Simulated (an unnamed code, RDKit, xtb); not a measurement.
# C2H4N2: which of the isomers drawn lies lowest?, part 2 of 2

A sample of isomers of C2H4N2 is drawn. Aim: find which of them has the lowest free energy at 298.15 K, then its properties. The sample is small against all isomers, and the most stable one of this formula need not be in it.

xtb, the unnamed code and PySCF; isolated molecules.

## 6. After refinement

| label | spin | r2SCAN-D4/def2-SVP (kcal/mol) | B3LYP-D3(BJ)/def2-SVP, relaxed (kcal/mol) | time |
| --- | --- | --- | --- | --- |
| c099b | singlet | 0.0 | 0.0 | 8.1 s |
| c690a | singlet | 0.5 | 0.4 | 7.5 s |
| c499a | singlet | 20.7 | 18.4 | 12 s |

c099b: Bond lengths: C1–C2 1.483 Å, C1–N3 1.273 Å, C2–N4 1.272 Å, N3–H5 1.031 Å, C1–H6 1.102 Å, C2–H7 1.111 Å, N4–H8 1.026 Å. Angles: C1–C2–N4 120.6°, C2–C1–N3 125.6°, C1–C2–H7 115.0°, N4–C2–H7 124.5°, C2–C1–H6 114.8°, N3–C1–H6 119.6°, C1–N3–H5 110.2°, C2–N4–H8 111.0°.

c690a: Bond lengths: C1–N3 1.272 Å, C2–N3 1.412 Å, C2–N4 1.267 Å, C1–H5 1.099 Å, C1–H6 1.109 Å, C2–H7 1.109 Å, N4–H8 1.030 Å. Angles: C1–N3–C2 117.2°, N3–C2–N4 123.9°, N3–C1–H5 119.7°, N3–C1–H6 123.3°, N3–C2–H7 116.9°, N4–C2–H7 119.2°, C2–N4–H8 108.6°, H5–C1–H6 117.0°.

c499a: Bond lengths: C1–N3 1.273 Å, C2–N4 1.273 Å, N3–N4 1.338 Å, C1–H5 1.095 Å, C1–H6 1.103 Å, C2–H7 1.095 Å, C2–H8 1.103 Å. Angles: C1–N3–N4 120.6°, C2–N4–N3 120.6°, N3–C1–H5 118.2°, N3–C1–H6 122.8°, N4–C2–H7 118.2°, N4–C2–H8 122.8°, H5–C1–H6 118.9°, H7–C2–H8 118.9°.

## 7. Harmonic analysis of the finalists

The lowest few in one piece go on as finalists. Harmonic vibrations at B3LYP-D3(BJ)/def2-SVP test each finalist and give the zero-point energy and the thermal terms. The first, c099b:

File input.yaml:

```yaml
crystal:
  periodic: [false, false, false]
  atoms:
    - {symbol: C, position_ang: [-0.175003, -1.569784, 0.100457]}
    - {symbol: C, position_ang: [0.662753, -0.434805, 0.557414]}
    - {symbol: N, position_ang: [-1.444979, -1.626047, 0.162281]}
    - {symbol: N, position_ang: [1.929352, -0.480597, 0.449299]}
    - {symbol: H, position_ang: [-1.820178, -0.761273, 0.580146]}
    - {symbol: H, position_ang: [0.387145, -2.418083, -0.322736]}
    - {symbol: H, position_ang: [0.099016, 0.421488, 0.984692]}
    - {symbol: H, position_ang: [2.359796, 0.378874, 0.809319]}
basis:
  gaussian:
    orbitals: def2-SVP
hamiltonian:
  xc: {name: B3LYP}
  dispersion: d3bj
phonons: {}
scf:
  lower_state_search: "off"
total_charge: 0
```

On the command line:

```bash
$ dft run input.yaml --threads 2 --pin off --max-ram 4350MiB --events-out events.jsonl --progress --plain --runs-dir runs
```

The program printed, cut to the lines that bear on the results:

```text
Warning: RAYON_NUM_THREADS=2 ignored (pool sized by the plan → 2); use --threads N
Functional definition: B3LYP
  name "B3LYP"
[...]
875 factors; integrals over basis functions are off by at most 3.1e-4 eV
[...]
mean field -5114.00678074 eV, -187.9362827940 hartree, gradient 2.5e-6 eV, S^2 0.000000; 0 other end points of the search recorded, 0 dependent functions left out
[...]
reference -5114.00698445 eV, -187.9362902800 hartree; 15, 15 occupied and 61, 61 virtual orbitals, 875 factors
[...]
875 factors; integrals over basis functions are off by at most 3.1e-4 eV
mean field -5114.00649447 eV, -187.9362722735 hartree, gradient 1.6e-6 eV, S^2 0.000000; 0 other end points of the search recorded, 0 dependent functions left out
[...]
reference -5114.00669822 eV, -187.9362797613 hartree; 15, 15 occupied and 61, 61 virtual orbitals, 875 factors
[...]
875 factors; integrals over basis functions are off by at most 3.1e-4 eV
[...]
Atom 1 at     0.662753    -0.434805     0.557414 Å, force    -0.002997     0.000884     0.000911 eV/Å
Atom 2 at    -1.444979    -1.626047     0.162281 Å, force    -0.001541    -0.000513    -0.000103 eV/Å
Atom 3 at     1.929352    -0.480597     0.449299 Å, force     0.002916     0.000603    -0.000266 eV/Å
Atom 4 at    -1.820178    -0.761273     0.580146 Å, force     0.000134     0.000025    -0.000050 eV/Å
Atom 5 at     0.387145    -2.418083    -0.322736 Å, force    -0.000693     0.000842     0.000160 eV/Å
Atom 6 at     0.099016     0.421488     0.984692 Å, force     0.000199    -0.000912    -0.000757 eV/Å
Atom 7 at     2.359796     0.378874     0.809319 Å, force     0.000112    -0.000659    -0.000053 eV/Å
Dipole moment:     0.067711     0.536535     0.238666 e Å
Vibrations: 170.68 339.75 581.70 656.24 929.63 1010.95 1111.12 1149.52 1184.49 1274.25 1376.82 1415.06 1712.45 1740.48 2988.10 3106.20 3387.97 3457.73 cm⁻¹, zero-point energy 1.710557 eV
Checks for a lower state left out: stability, starts, cluster_reference, orbital_swaps, neighbouring_geometries, increment
```

It took 49 s on 2 threads of Intel Xeon at 2.70GHz, shared host.

## 8. Thermal terms of the finalists

At 298.15 K and 1 atm, ideal gas, rigid rotor and harmonic oscillator:

| label | SMILES | spin | point group | lowest mode (cm⁻¹) | zero-point (kcal/mol) | G − E (kcal/mol) |
| --- | --- | --- | --- | --- | --- | --- |
| c099b | N=CC=N | singlet | Cs | 171 | 39.4 | 23.0 |
| c690a | C=NC=N | singlet | Cs | 127 | 39.0 | 22.5 |
| c499a | C=NN=C | singlet | C2 | 134 | 38.3 | 21.8 |

Chiral structures get −RT ln 2 for their mirror image.

## 9. Energies at the top level

Single points at CCSD(T)/def2-TZVP on the refined geometries decide the order.

c099b, CCSD(T)/def2-TZVP:

File input.yaml:

```yaml
crystal:
  periodic: [false, false, false]
  atoms:
    - symbol: C
      position_ang: [-0.175003, -1.569784, 0.100457]
    - symbol: C
      position_ang: [0.662753, -0.434805, 0.557414]
    - symbol: "N"
      position_ang: [-1.444979, -1.626047, 0.162281]
    - symbol: N
      position_ang: [1.929352, -0.480597, 0.449299]
    - symbol: H
      position_ang: [-1.820178, -0.761273, 0.580146]
    - symbol: H
      position_ang: [0.387145, -2.418083, -0.322736]
    - symbol: H
      position_ang: [0.099016, 0.421488, 0.984692]
    - symbol: H
      position_ang: [2.359796, 0.378874, 0.809319]
basis:
  gaussian:
    orbitals: def2-TZVP
correlation:
  method: ccsd_t
  frozen_orbitals: {"N": 1, C: 1, H: 0}
```

On the command line:

```bash
$ dft run input.yaml --threads 2 --pin off --max-ram 4350MiB --events-out events.jsonl --progress --plain --runs-dir runs
```

The program printed, cut to the lines that bear on the results:

```text
Warning: RAYON_NUM_THREADS=2 ignored (pool sized by the plan → 2); use --threads N
Functional definition: HF
  name "HF"
[...]
993 factors; integrals over basis functions are off by at most 9.9e-4 eV
[...]
mean field -5088.30117680 eV, -186.9916192732 hartree, gradient 3.1e-6 eV, S^2 0.000000; 0 other end points of the search recorded, 0 dependent functions left out; unrestricted orbitals would lower it
4 core orbitals not correlated: weight in the atoms' cores, before any rotation towards them, 1.000 or more for the frozen orbitals, at most 0.000 for the correlated occupied ones
reference -5088.30117680 eV, -186.9916192732 hartree; 11, 11 occupied and 133, 133 virtual orbitals, 993 factors
second order -19.26135865 eV of doubles, -0.00000000 eV of singles
cycle   1  -19.25048495 eV  change    1.1e-2 eV  update   1.0e-1
[...]
cycle  10  -19.91595989 eV  change    1.3e-5 eV  update   1.3e-5
perturbative correction -0.94716167 eV, -0.0348075495 hartree
Total energy: -5109.16429836 eV, -187.7583248489 hartree
```

Wall time 21 s (2 threads of Intel Xeon at 2.70GHz, shared host); peak memory 1.1 GiB.

## 10. c690a at CCSD(T)/def2-TZVP

File input.yaml:

```yaml
crystal:
  periodic: [false, false, false]
  atoms:
    - symbol: C
      position_ang: [0.438593, -0.584466, -0.559641]
    - symbol: C
      position_ang: [0.335812, -0.165867, 1.690946]
    - symbol: N
      position_ang: [1.074866, -0.511687, 0.538883]
    - symbol: N
      position_ang: [0.839917, -0.058295, 2.848012]
    - symbol: H
      position_ang: [0.972971, -0.850451, -1.481885]
    - symbol: H
      position_ang: [-0.649577, -0.391283, -0.646269]
    - symbol: H
      position_ang: [-0.748922, 0.018516, 1.553724]
    - symbol: H
      position_ang: [1.847476, -0.262758, 2.787850]
basis:
  gaussian:
    orbitals: def2-TZVP
correlation:
  method: ccsd_t
  frozen_orbitals: {"N": 1, C: 1, H: 0}
```

On the command line:

```bash
$ dft run input.yaml --threads 2 --pin off --max-ram 4350MiB --events-out events.jsonl --progress --plain --runs-dir runs
```

The program printed, cut to the lines that bear on the results:

```text
Warning: RAYON_NUM_THREADS=2 ignored (pool sized by the plan → 2); use --threads N
[... 2 set-up lines as earlier in the session ...]
[...]
994 factors; integrals over basis functions are off by at most 1.4e-3 eV
[...]
mean field -5088.24805252 eV, -186.9896669916 hartree, gradient 3.0e-6 eV, S^2 0.000000; 0 other end points of the search recorded, 0 dependent functions left out; unrestricted orbitals would lower it
4 core orbitals not correlated: weight in the atoms' cores, before any rotation towards them, 1.000 or more for the frozen orbitals, at most 0.000 for the correlated occupied ones
reference -5088.24805252 eV, -186.9896669916 hartree; 11, 11 occupied and 133, 133 virtual orbitals, 994 factors
second order -19.23925891 eV of doubles, -0.00000000 eV of singles
cycle   1  -19.20852262 eV  change    3.1e-2 eV  update   1.0e-1
[...]
cycle  10  -19.88386743 eV  change    9.7e-6 eV  update   1.8e-5
perturbative correction -0.95396143 eV, -0.0350574361 hartree
Total energy: -5109.08588138 eV, -187.7554430780 hartree
```

It took 21 s on 2 threads of Intel Xeon at 2.70GHz, shared host; peak memory 1.1 GiB.

For c099b, c690a, c499a the log finds that unrestricted Hartree-Fock orbitals lie lower, a sign to watch the closed-shell reference there.

## 11. Putting it together

Energies in kcal/mol from c099b; G adds the thermal terms to the CCSD(T)/def2-TZVP energy. The columns left of the relaxed level are at the tight-binding geometries.

| label | SMILES | spin | GFN2-xTB | HF/STO-3G | r2SCAN-D4/def2-SVP | B3LYP-D3(BJ)/def2-SVP | HF/def2-TZVP | MP2/def2-TZVP | CCSD(T)/def2-TZVP | G | share at equilibrium | T1 |
| --- | --- | --- | --- | --- | --- | --- | --- | --- | --- | --- | --- | --- |
| c099b | N=CC=N | singlet | 0.0 | 0.0 | 0.0 | 0.0 | 0.0 | 0.0 | 0.0 | 0.0 | 90.2 % | 0.013 |
| c690a | C=NC=N | singlet | -7.2 | -2.0 | 0.5 | 0.4 | 1.2 | 1.7 | 1.8 | 1.3 | 9.8 % | 0.014 |
| c499a | C=NN=C | singlet | -4.4 | 26.5 | 20.7 | 18.4 | 25.8 | 22.6 | 22.2 | 21.0 | < 0.1 % | 0.015 |

Lowest found: c099b, `N=CC=N`, a singlet of point group Cs. Bond lengths: C1–C2 1.483 Å, C1–N3 1.273 Å, C2–N4 1.272 Å, N3–H5 1.031 Å, C1–H6 1.102 Å, C2–H7 1.111 Å, N4–H8 1.026 Å. Angles: C1–C2–N4 120.6°, C2–C1–N3 125.6°, C1–C2–H7 115.0°, N4–C2–H7 124.5°, C2–C1–H6 114.8°, N3–C1–H6 119.6°, C1–N3–H5 110.2°, C2–N4–H8 111.0°.

```xyz
8

C    -0.1750   -1.5698    0.1005
C     0.6628   -0.4348    0.5574
N    -1.4450   -1.6260    0.1623
N     1.9294   -0.4806    0.4493
H    -1.8202   -0.7613    0.5801
H     0.3871   -2.4181   -0.3227
H     0.0990    0.4215    0.9847
H     2.3598    0.3789    0.8093
```

## 12. What came out

What follows sums up all 2 parts.

| quantity | value |
| --- | --- |
| lowest structure found | N=CC=N, singlet, Cs |
| next finalist | C=NC=N, singlet, 1.3 kcal/mol higher in G |
| share at equilibrium, among the finalists | 90.2 % |
| funnel | 5 starts, 5 minima at GFN2-xTB, 7 screening runs, 3 relaxed, 3 ranked |
| harmonic wavenumbers, lowest and highest (B3LYP-D3(BJ)/def2-SVP) | 171 and 3458 cm⁻¹ |
| rotational constants, same geometry | 1.631, 0.1553, 0.1418 cm⁻¹ |

In words: `N=CC=N` comes out lowest. Its margin of 1.3 kcal/mol is inside the likely error of CCSD(T)/def2-TZVP with harmonic terms (about 2 kcal/mol), so the order of the first two is not settled. Lowest found is not proven lowest: the search is finite, and each finalist counts with one conformer. Only 4 drawn patterns were tried, so whole families of isomers are missing, and the result ranks this sample alone. The lowest isomer need not be the one that is made and kept in a bottle, which depends on barriers.
